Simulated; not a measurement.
`Fc1ccccc1F`. The species carries charge 0 and has multiplicity 1.

Z-matrix (Å, degrees):
```
C
C 1 1.379
C 1 1.387 2 120.4
F 1 1.332 2 120.4 3 -180.0
C 2 1.388 1 119.4 3 -0.0
H 2 1.083 1 118.7 3 -180.0
C 3 1.379 1 120.4 2 0.0
F 3 1.332 1 119.2 2 180.0
C 5 1.386 2 120.2 1 -0.0
H 5 1.083 2 119.5 1 180.0
H 7 1.083 3 118.7 1 180.0
H 9 1.083 5 120.3 2 -180.0
```

Task: List the harmonic frequencies (cm⁻¹, unscaled) at PBE0-D4/def2-TZVP. (Best estimate.)

Result: the program gave: 190, 289, 297, 446, 466, 557, 568, 583, 710, 768, 789, 861, 867, 941, 953, 1058, 1129, 1174, 1240, 1296, 1320, 1369, 1503, 1564, 1675, 1677, 3203, 3214, 3222, 3228.

Task: Is this a minimum?

Result: Yes, all 30 modes are real.

Task: Give the ideal-gas thermochemistry at 298.15 K and 1 bar (rigid rotor, harmonic oscillator; point group C2v, symmetry number 2).

Result: Zero-point energy 222.2 kJ/mol; H(298) − E = 240.3 kJ/mol; entropy 320.0 J/(mol·K), of which translation 167.9, rotation 110.9, vibration 41.2; G(298) − E = 144.9 kJ/mol.

Task: And at 400, 500, 600, 800 and 1000 K?

Result: 
| T (K) | H − E (kJ/mol) | S (J/mol/K) | G − E (kJ/mol) |
| --- | --- | --- | --- |
| 400 | 252.5 | 354.9 | 110.5 |
| 500 | 267.1 | 387.5 | 73.4 |
| 600 | 284.0 | 418.1 | 33.1 |
| 800 | 322.4 | 473.2 | -56.2 |
| 1000 | 365.3 | 521.0 | -155.7 |

Wall-clock times of runs on this molecule (12 atoms): PBE0-D4/def2-TZVP relaxation, 20 s; PBE0-D4/def2-TZVP vibrational analysis, 99 s. They ran on one NVIDIA H100 GPU, with 2 threads of AMD EPYC 7R13. The hosts and some GPUs were shared with other jobs. The program was a development build.
